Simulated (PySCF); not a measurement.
**Computed NMR parameters against published values**

Bonds (- single, = double, # triple, : aromatic): C1#C2 1.199 Å, C2-C3 1.444 Å, C3=O4 1.203 Å, C3-O5 1.338 Å, O5-C6 1.419 Å. C1 carries H7; C6 carries H8, H9, H10.

What is known from experiment: δ ¹³C C1 75.6; C2 74.8 ppm (measured; solution, not stated per compound (mostly CDCl3 or CCl4); Pretsch, Buehlmann, Badertscher, Structure Determination of Organic Compounds, 4th ed. (2009)).

PySCF calculation with shielding tensors at PBE0/pcSseg-1 (GIAO) and geometry from GFN2-xTB; one computed conformer, one averaged value for each set of equivalent atoms, no solvent model, relativity neglected.

**Question.** What does the calculation give, and how does it compare?

**Answer.** 
Reference values: measured (solution, not stated per compound (mostly CDCl3 or CCl4); Pretsch, Buehlmann, Badertscher, Structure Determination of Organic Compounds, 4th ed. (2009)).
| atoms | quantity | reference | computed | computed, scaled |
| --- | --- | --- | --- | --- |
| C1 | δ ¹³C | 75.6 | 82.0 | 77.7 |
| C2 | δ ¹³C | 74.8 | 79.6 | 75.4 |

Computed shifts are σ(ref) − σ with the named reference compound (TMS for H and C) calculated as an isolated molecule at the same level. The measured values may be among those fitted. Expected solution values come from regression of measured δ (H and C: mostly CDCl3, vs TMS) on computed σ: ¹³C (scatter 2.1 ppm rms, 2.3 ppm with the 13 outliers that the fit left out). Occasional misses reach two or three times the rms, and more in compound classes unlike the fitted ones.

**Question.** How far are the unscaled ¹³C shifts from the references?

**Answer.** Mean signed difference +5.60 ppm, mean absolute 5.60 ppm over 2 comparisons; the largest is +6.4 ppm at C1 (terminal alkyne carbon).

2 of the 10 published NMR values on file for this molecule are compared. The rest: values whose atom or origin is in doubt.

Time and hardware: the PBE0/pcSseg-1 NMR shielding run behind this (10 atoms in its input) took 7.7 s on one thread (processor not recorded).
